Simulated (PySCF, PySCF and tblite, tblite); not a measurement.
# CH3CH2CF2CH3 (C₄H₈F₂): conformers and averaged spectra

Aim: find the conformers of CH3CH2CF2CH3 (C₄H₈F₂) (`CCC(C)(F)F`), weigh them, and average their properties.

Programs: PySCF 2.14.0 with density-fitted response routines of our own, and tblite 0.8.0. All values are computed, except where a source is named. Atoms count from 0 throughout.

## Step 1: The molecule as given

14 atoms, charge 0, multiplicity 1; geometry from: MMFF94s geometry.

Bonds of the start (Å): C0–C1 1.51, C0–H6 1.09, C0–H7 1.09, C0–H8 1.10, C1–C2 1.53, C1–H10 1.10, C1–H9 1.11, C2–C3 1.51, C2–F4 1.35, C2–F5 1.37, C3–H11 1.09, C3–H12 1.11, C3–H13 1.08.

## Step 2: GFN2-xTB relaxation, conformer 1

Job settings and geometry (Å):

```
{"job": {"xc": "GFN2-xTB", "basis": "xTB", "kind": "relax"}, "charge": 0, "multiplicity": 1}
C     -1.619200     0.164300    -0.043900
C     -0.525300    -0.864500    -0.155700
C      0.753000    -0.355800    -0.815700
C      1.417200     0.813500    -0.122400
F      1.631700    -1.380400    -0.899000
F      0.453200     0.011600    -2.098500
H     -1.343000     0.994700     0.614000
H     -1.868200     0.584500    -1.022000
H     -2.528200    -0.293600     0.369700
H     -0.283200    -1.255200     0.856000
H     -0.898200    -1.724300    -0.725200
H      2.355500     1.046400    -0.616100
H      1.651900     0.552600     0.933200
H      0.802100     1.705900    -0.134600
```

Launch:

```sh
OMP_NUM_THREADS=1 python ens_run.py task.json out
```

The driver reads the study from task.json and runs its stages one after another.

The program printed:

```text
step      E/eV     max force
  0    -601.99442    1.056
  1    -602.03654    0.292
  2    -602.04136    0.167
  3    -602.04466    0.127
  4    -602.04590    0.092
  5    -602.04660    0.063
  6    -602.04704    0.063
  7    -602.04745    0.061
  8    -602.04768    0.033
  9    -602.04768    0.033
 10    -602.04774    0.018
 11    -602.04779    0.014
 12    -602.04782    0.018
 13    -602.04787    0.017
 14    -602.04791    0.016
 15    -602.04795    0.018
 16    -602.04799    0.021
 17    -602.04805    0.022
 18    -602.04810    0.021
 19    -602.04816    0.018
 20    -602.04821    0.018
 21    -602.04825    0.020
 22    -602.04830    0.018
 23    -602.04834    0.019
 24    -602.04838    0.015
 25    -602.04841    0.013
 26    -602.04843    0.012
 27    -602.04845    0.010
 28    -602.04846    0.009
 29    -602.04848    0.010
 30    -602.04849    0.013
 31    -602.04851    0.011
 32    -602.04852    0.011
 33    -602.04854    0.011
 34    -602.04856    0.011
 35    -602.04858    0.011
 36    -602.04860    0.012
 37    -602.04862    0.010
 38    -602.04864    0.009
 39    -602.04865    0.010
 40    -602.04866    0.009
 41    -602.04868    0.011
 42    -602.04869    0.009
 43    -602.04870    0.011
 44    -602.04871    0.010
 45    -602.04872    0.009
 46    -602.04873    0.009
 47    -602.04874    0.007
 48    -602.04874    0.006
 49    -602.04875    0.007
 50    -602.04876    0.008
 51    -602.04877    0.009
 52    -602.04878    0.008
 53    -602.04879    0.007
 54    -602.04879    0.007
 55    -602.04880    0.007
 56    -602.04880    0.007
 57    -602.04881    0.007
 58    -602.04882    0.008
 59    -602.04882    0.008
 60    -602.04883    0.007
 61    -602.04884    0.008
 62    -602.04885    0.007
 63    -602.04886    0.007
 64    -602.04886    0.007
 65    -602.04887    0.006
 66    -602.04888    0.007
 67    -602.04888    0.008
 68    -602.04889    0.007
 69    -602.04889    0.005
 70    -602.04890    0.005
 71    -602.04890    0.003
```

Hardware: 1 thread of Arm Neoverse V2, shared host.

The energy fell by 0.054 eV, and the atoms moved 0.04 Å (root mean square).

**GFN2-xTB relaxation, conformer 2**

Job settings and geometry (Å):

```
{"job": {"xc": "GFN2-xTB", "basis": "xTB", "kind": "relax"}, "charge": 0, "multiplicity": 1}
C      1.915300    -0.046900     0.312500
C      0.609200     0.094000    -0.488500
C     -0.602700    -0.081400     0.411200
C     -1.913200     0.058200    -0.365400
F     -0.578400    -1.294600     1.019000
F     -0.596700     0.851400     1.393700
H      2.770600     0.083600    -0.351700
H      1.974500     0.722000     1.101800
H      1.985000    -1.032700     0.785300
H      0.592100     1.074600    -0.951800
H      0.605000    -0.671200    -1.271000
H     -2.764200    -0.080200     0.325400
H     -1.997300    -0.715600    -1.122600
H     -1.999800     1.038300    -0.820200
```

The program printed:

```text
step      E/eV     max force
  0    -601.99082    1.228
  1    -602.02846    0.291
  2    -602.03451    0.165
  3    -602.03630    0.098
  4    -602.03728    0.067
  5    -602.03758    0.043
  6    -602.03778    0.037
  7    -602.03778    0.037
  8    -602.03787    0.029
  9    -602.03806    0.025
 10    -602.03814    0.028
 11    -602.03826    0.028
 12    -602.03832    0.020
 13    -602.03838    0.017
 14    -602.03841    0.012
 15    -602.03843    0.013
 16    -602.03846    0.014
 17    -602.03849    0.018
 18    -602.03852    0.016
 19    -602.03853    0.009
 20    -602.03854    0.006
 21    -602.03855    0.005
 22    -602.03855    0.005
 23    -602.03855    0.005
 24    -602.03856    0.006
 25    -602.03856    0.005
 26    -602.03857    0.005
 27    -602.03857    0.005
 28    -602.03857    0.005
 29    -602.03858    0.005
 30    -602.03858    0.004
```

Gain 0.048 eV; displacement 0.02 Å root mean square.

## Step 3: DFT optimisation, start 1: PBE0-D3(BJ)/def2-SVP

Job settings and geometry (Å):

```
{"job": {"kind": "geom", "xc": "PBE0", "basis": "def2-SVP", "d3": "d3bj", "grid": 1, "maxiter": 40}, "charge": 0, "multiplicity": 1}
C     -1.619385     0.179276    -0.024272
C     -0.530182    -0.879852    -0.138683
C      0.739058    -0.353610    -0.802975
C      1.409975     0.822989    -0.118785
F      1.636855    -1.386982    -0.897275
F      0.469000    -0.024514    -2.104600
H     -1.337872     0.959893     0.677810
H     -1.809026     0.630608    -0.995330
H     -2.539854    -0.278898     0.327500
H     -0.257534    -1.265669     0.844805
H     -0.887495    -1.714847    -0.745641
H      2.349920     1.036160    -0.622715
H      1.607061     0.578564     0.920666
H      0.768801     1.696411    -0.180662
```

The program printed:

```text
step   0  E = -356.30475398  max force = 0.013907
step   1  E = -356.30559787  max force = 0.003967
step   2  E = -356.30595886  max force = 0.001645
step   3  E = -356.30606544  max force = 0.000634
step   4  E = -356.30613700  max force = 0.001066
step   5  E = -356.30620918  max force = 0.001540
step   6  E = -356.30623275  max force = 0.000984
step   7  E = -356.30623936  max force = 0.000222
optimisation converged
```

It took 35 s on 1 thread of Arm Neoverse V2, shared host.

Relaxing gained 0.040 eV and moved the atoms by 0.06 Å on average (rms).

## Step 4: DFT optimisation, start 2: PBE0-D3(BJ)/def2-SVP

Job settings and geometry (Å):

```
{"job": {"kind": "geom", "xc": "PBE0", "basis": "def2-SVP", "d3": "d3bj", "grid": 1, "maxiter": 40}, "charge": 0, "multiplicity": 1}
C      1.917268    -0.044365     0.315665
C      0.629613     0.091913    -0.490757
C     -0.609749    -0.073239     0.385277
C     -1.927073     0.051447    -0.361660
F     -0.567633    -1.285175     1.020901
F     -0.582187     0.843815     1.401647
H      2.779475     0.078552    -0.334090
H      1.955530     0.712529     1.095291
H      1.967468    -1.024861     0.782938
H      0.578196     1.076573    -0.957738
H      0.589935    -0.669430    -1.271185
H     -2.749734    -0.077092     0.338079
H     -1.985977    -0.715511    -1.128279
H     -1.995811     1.034370    -0.818257
```

The program printed:

```text
step   0  E = -356.30554608  max force = 0.019318
step   1  E = -356.30589371  max force = 0.004424
step   2  E = -356.30630083  max force = 0.001869
step   3  E = -356.30649108  max force = 0.001068
step   4  E = -356.30665200  max force = 0.001844
step   5  E = -356.30677134  max force = 0.001671
step   6  E = -356.30679719  max force = 0.001129
step   7  E = -356.30680060  max force = 0.000373
optimisation converged
```

Wall time 35 s (1 thread of Arm Neoverse V2, shared host).

Relaxing gained 0.034 eV and moved the atoms by 0.02 Å on average (rms).

## Step 5: Shieldings, conformer 1: PBE0/pcSseg-1

Job settings and geometry (Å):

```
{"job": {"xc": "PBE0", "basis": "pcSseg-1", "kind": "nmr", "pop": true}, "charge": 0, "multiplicity": 1}
C     -1.666995    -0.005943    -0.177811
C     -0.457231    -0.907416    -0.348903
C      0.805614    -0.185902    -0.775785
C      1.341264     0.860198     0.168363
F      1.776305    -1.124224    -0.977849
F      0.584889     0.398365    -1.991044
H     -1.536148     0.711173     0.647038
H     -1.858052     0.565987    -1.097823
H     -2.565721    -0.599184     0.043514
H     -0.231259    -1.455266     0.579503
H     -0.646146    -1.665035    -1.126002
H      2.271225     1.269285    -0.249236
H      1.554268     0.414946     1.149660
H      0.618714     1.677162     0.292998
```

The program printed:

```text
coarse grid: 11480 points
cycle   1  E = -356.3891713403  dE =  5.334e-01  |g| = 7.165e-01  |ddm| = 2.999e+00
cycle   2  E = -356.3282982082  dE =  6.087e-02  |g| = 9.821e-01  |ddm| = 9.414e-01
cycle   3  E = -356.4800880239  dE = -1.518e-01  |g| = 7.363e-02  |ddm| = 5.503e-01
cycle   4  E = -356.4810775947  dE = -9.896e-04  |g| = 3.028e-02  |ddm| = 6.724e-02
cycle   5  E = -356.4812781166  dE = -2.005e-04  |g| = 3.689e-03  |ddm| = 2.428e-02
cycle   6  E = -356.4812807736  dE = -2.657e-06  |g| = 1.356e-03  |ddm| = 4.090e-03
final grid: 111016 points
cycle   7  E = -356.5299260834  dE = -3.970e-05  |g| = 8.548e-03  |ddm| = 2.544e-02
cycle   8  E = -356.5299159620  dE =  1.012e-05  |g| = 1.148e-02  |ddm| = 1.380e-02
cycle   9  E = -356.5299424809  dE = -2.652e-05  |g| = 9.391e-04  |ddm| = 7.484e-03
cycle  10  E = -356.5299426246  dE = -1.437e-07  |g| = 2.414e-04  |ddm| = 7.106e-04
cycle  11  E = -356.5299426342  dE = -9.635e-09  |g| = 4.255e-05  |ddm| = 1.521e-04
cycle  12  E = -356.5299426346  dE = -3.690e-10  |g| = 1.318e-05  |ddm| = 4.600e-05
converged SCF energy = -356.5299426346

GIAO shielding tensors (ppm)
atom      isotropic    diamagn.    paramagn.     s11        s22        s33       span
  0 C      174.517     247.896     -73.379    165.975    172.083    185.494     19.519
  1 C      150.525     249.805     -99.280    135.734    144.796    171.047     35.313
  2 C       58.997     243.026    -184.028     45.946     55.103     75.943     29.996
  3 C      161.938     250.707     -88.769    144.466    155.366    185.980     41.514
  4 F      282.645     474.106    -191.461    190.663    319.814    337.459    146.797
  5 F      297.276     475.316    -178.040    209.435    319.944    362.449    153.014
  6 H       30.462      30.627      -0.165     25.912     29.472     36.004     10.092
  7 H       30.121      29.570       0.551     25.532     29.018     35.813     10.281
  8 H       30.239      28.396       1.843     25.692     27.364     37.660     11.968
  9 H       29.840      31.336      -1.496     25.919     28.930     34.670      8.751
 10 H       29.422      30.003      -0.581     25.157     28.919     34.188      9.031
 11 H       29.557      28.269       1.288     26.089     27.363     35.220      9.132
 12 H       30.189      30.258      -0.069     26.664     27.880     36.022      9.359
 13 H       29.759      30.670      -0.911     25.556     29.313     34.407      8.851
```

It took 9.8 s on 1 thread of Arm Neoverse V2, shared host.

In short: HOMO -9.19 eV, LUMO 1.35 eV; dipole 2.30 D.

## Step 6: Shieldings, conformer 2: PBE0/pcSseg-1

Job settings and geometry (Å):

```
{"job": {"xc": "PBE0", "basis": "pcSseg-1", "kind": "nmr", "pop": false}, "charge": 0, "multiplicity": 1}
C      1.831990    -0.075889     0.647656
C      0.706986    -0.004474    -0.369917
C     -0.668495     0.002699     0.267289
C     -1.828984     0.083393    -0.691048
F     -0.808963    -1.124809     1.025993
F     -0.748926     1.051082     1.138894
H      2.811891    -0.065984     0.149316
H      1.788917     0.778940     1.337487
H      1.759724    -0.995681     1.245395
H      0.792313     0.903900    -0.987498
H      0.746358    -0.863256    -1.058919
H     -2.765482     0.081289    -0.116782
H     -1.823614    -0.779901    -1.369851
H     -1.772863     1.007009    -1.282426
```

The program printed:

```text
coarse grid: 11480 points
cycle   1  E = -356.3874149404  dE =  5.339e-01  |g| = 7.188e-01  |ddm| = 3.007e+00
cycle   2  E = -356.3250634858  dE =  6.235e-02  |g| = 9.881e-01  |ddm| = 9.413e-01
cycle   3  E = -356.4793452596  dE = -1.543e-01  |g| = 7.526e-02  |ddm| = 5.480e-01
cycle   4  E = -356.4804028863  dE = -1.058e-03  |g| = 2.894e-02  |ddm| = 6.671e-02
cycle   5  E = -356.4805861718  dE = -1.833e-04  |g| = 3.597e-03  |ddm| = 2.259e-02
cycle   6  E = -356.4805886384  dE = -2.467e-06  |g| = 1.281e-03  |ddm| = 3.642e-03
final grid: 111016 points
cycle   7  E = -356.5304881831  dE = -4.470e-05  |g| = 8.426e-03  |ddm| = 2.730e-02
cycle   8  E = -356.5304794893  dE =  8.694e-06  |g| = 1.106e-02  |ddm| = 1.353e-02
cycle   9  E = -356.5305041975  dE = -2.471e-05  |g| = 9.513e-04  |ddm| = 7.085e-03
cycle  10  E = -356.5305043427  dE = -1.452e-07  |g| = 2.517e-04  |ddm| = 7.320e-04
cycle  11  E = -356.5305043534  dE = -1.069e-08  |g| = 3.929e-05  |ddm| = 1.488e-04
cycle  12  E = -356.5305043537  dE = -3.035e-10  |g| = 1.587e-05  |ddm| = 4.210e-05
converged SCF energy = -356.5305043537

GIAO shielding tensors (ppm)
atom      isotropic    diamagn.    paramagn.     s11        s22        s33       span
  0 C      177.410     245.321     -67.912    170.364    175.645    186.220     15.856
  1 C      150.458     250.928    -100.470    139.697    140.594    171.084     31.387
  2 C       60.683     240.994    -180.311     47.273     55.971     78.806     31.532
  3 C      158.020     249.109     -91.089    141.183    145.707    187.170     45.986
  4 F      300.919     476.536    -175.617    191.755    330.230    380.771    189.016
  5 F      301.445     476.500    -175.055    193.469    330.330    380.538    187.069
  6 H       30.449      27.932       2.517     25.826     27.662     37.858     12.031
  7 H       29.956      29.009       0.947     24.976     28.975     35.916     10.940
  8 H       29.967      28.990       0.977     25.014     28.892     35.996     10.982
  9 H       29.789      31.719      -1.930     25.314     29.675     34.378      9.065
 10 H       29.781      31.711      -1.930     25.367     29.627     34.347      8.980
 11 H       29.419      28.048       1.371     25.879     27.197     35.182      9.303
 12 H       29.971      29.404       0.567     26.383     28.079     35.451      9.067
 13 H       29.980      29.408       0.572     26.383     28.085     35.471      9.087
```

It took 8.9 s on 1 thread of Arm Neoverse V2, shared host.

In short: HOMO -9.25 eV, LUMO 1.41 eV; dipole 2.20 D.

## Step 7: Couplings, conformer 1: B3LYP/pcJ-1+6-31G*

Job settings and geometry (Å):

```
{"job": {"xc": "B3LYP", "basis": {"default": "6-31G*", "H": "pcJ-1", "F": "pcJ-1"}, "nuclei": ["H", "F", "P", "Si", "B"], "kind": "j"}, "charge": 0, "multiplicity": 1}
C     -1.666995    -0.005943    -0.177811
C     -0.457231    -0.907416    -0.348903
C      0.805614    -0.185902    -0.775785
C      1.341264     0.860198     0.168363
F      1.776305    -1.124224    -0.977849
F      0.584889     0.398365    -1.991044
H     -1.536148     0.711173     0.647038
H     -1.858052     0.565987    -1.097823
H     -2.565721    -0.599184     0.043514
H     -0.231259    -1.455266     0.579503
H     -0.646146    -1.665035    -1.126002
H      2.271225     1.269285    -0.249236
H      1.554268     0.414946     1.149660
H      0.618714     1.677162     0.292998
```

The program printed:

```text
coarse grid: 11480 points
cycle   1  E = -356.8691847199  dE =  4.922e-01  |g| = 7.733e-01  |ddm| = 2.868e+00
cycle   2  E = -356.7806814184  dE =  8.850e-02  |g| = 1.110e+00  |ddm| = 1.054e+00
cycle   3  E = -356.9742292541  dE = -1.935e-01  |g| = 8.826e-02  |ddm| = 6.066e-01
cycle   4  E = -356.9756628773  dE = -1.434e-03  |g| = 3.702e-02  |ddm| = 8.847e-02
cycle   5  E = -356.9759656067  dE = -3.027e-04  |g| = 4.340e-03  |ddm| = 3.042e-02
cycle   6  E = -356.9759692876  dE = -3.681e-06  |g| = 1.701e-03  |ddm| = 5.055e-03
final grid: 111016 points
cycle   7  E = -356.9629470624  dE = -9.720e-05  |g| = 8.660e-03  |ddm| = 2.078e-02
cycle   8  E = -356.9629334907  dE =  1.357e-05  |g| = 1.237e-02  |ddm| = 1.360e-02
cycle   9  E = -356.9629617001  dE = -2.821e-05  |g| = 8.745e-04  |ddm| = 7.927e-03
cycle  10  E = -356.9629618151  dE = -1.150e-07  |g| = 3.331e-04  |ddm| = 7.156e-04
cycle  11  E = -356.9629618378  dE = -2.268e-08  |g| = 3.866e-05  |ddm| = 2.372e-04
cycle  12  E = -356.9629618381  dE = -3.242e-10  |g| = 9.791e-06  |ddm| = 4.533e-05
converged SCF energy = -356.9629618381

Indirect spin-spin couplings (Hz)
  i      j    bonds     total        FC       PSO       DSO        SD
  4 F    5 F    2    218.003    37.488   104.072    -0.379    76.822
  4 F    6 H    4     -1.681    -1.065     0.614    -1.235     0.006
  4 F    7 H    4     -2.164    -1.367     0.583    -1.281    -0.099
  4 F    8 H    4      1.864     1.923     1.089    -1.273     0.125
  4 F    9 H    3      1.989     1.415     0.934     0.156    -0.516
  4 F   10 H    3     11.355    11.999    -0.328     0.361    -0.678
  4 F   11 H    3     10.825    11.270    -0.007     0.085    -0.523
  4 F   12 H    3      0.999     0.353     1.125    -0.121    -0.359
  4 F   13 H    3     40.367    42.238     0.295    -2.083    -0.084
  5 F    6 H    4      0.233    -0.251     1.243    -0.541    -0.219
  5 F    7 H    4      1.259     0.962    -0.784     1.237    -0.155
  5 F    8 H    4     -0.168     0.184     0.894    -1.133    -0.113
  5 F    9 H    3     29.724    31.539     0.341    -2.058    -0.098
  5 F   10 H    3      9.967     9.756     0.504     0.193    -0.486
  5 F   11 H    3      8.532     8.923     0.037     0.041    -0.469
  5 F   12 H    3     40.128    41.964     0.338    -2.082    -0.092
  5 F   13 H    3      1.993     1.273     1.080     0.002    -0.362
  6 H    7 H    2    -13.749   -13.298     1.804    -2.254         -
  6 H    8 H    2    -15.200   -14.739     1.956    -2.417         -
  6 H    9 H    3      4.738     4.844     0.197    -0.303         -
  6 H   10 H    3     16.733    17.624     1.754    -2.644         -
  6 H   11 H    5     -0.329    -0.052     0.644    -0.921         -
  6 H   13 H    5      0.594    -0.091    -1.735     2.421         -
  7 H    8 H    2    -15.201   -14.703     1.926    -2.424         -
  7 H    9 H    3     16.464    17.358     1.770    -2.664         -
  7 H   10 H    3      3.519     3.661     0.208    -0.351         -
  7 H   11 H    5     -0.281     0.012     0.724    -1.017         -
  7 H   12 H    5     -0.319     0.034     0.759    -1.112         -
  7 H   13 H    5      0.175     0.008    -0.567     0.734         -
  8 H    9 H    3      3.377     3.545     0.330    -0.498         -
  8 H   10 H    3      5.030     5.126     0.149    -0.245         -
  8 H   11 H    5     -0.575    -0.136     1.077    -1.516         -
  8 H   12 H    5     -0.153     0.132     0.636    -0.921         -
  9 H   10 H    2    -15.671   -15.447     1.389    -1.613         -
  9 H   11 H    4     -0.363     0.104     1.065    -1.531         -
  9 H   12 H    4      0.950     0.584    -1.001     1.368         -
 10 H   11 H    4      2.518     3.057     1.433    -1.972         -
 10 H   12 H    4     -0.225     0.250     1.078    -1.553         -
 10 H   13 H    4     -0.753    -0.210     1.166    -1.709         -
 11 H   12 H    2    -14.609   -14.140     1.764    -2.233         -
 11 H   13 H    2    -14.882   -14.438     1.732    -2.177         -
 12 H   13 H    2    -14.659   -14.216     1.791    -2.233         -
```

It took 20 s on 1 thread of Arm Neoverse V2, shared host.

This run: HOMO -8.88 eV, LUMO 1.16 eV; dipole 2.33 D.

[end of part 1 of 2]
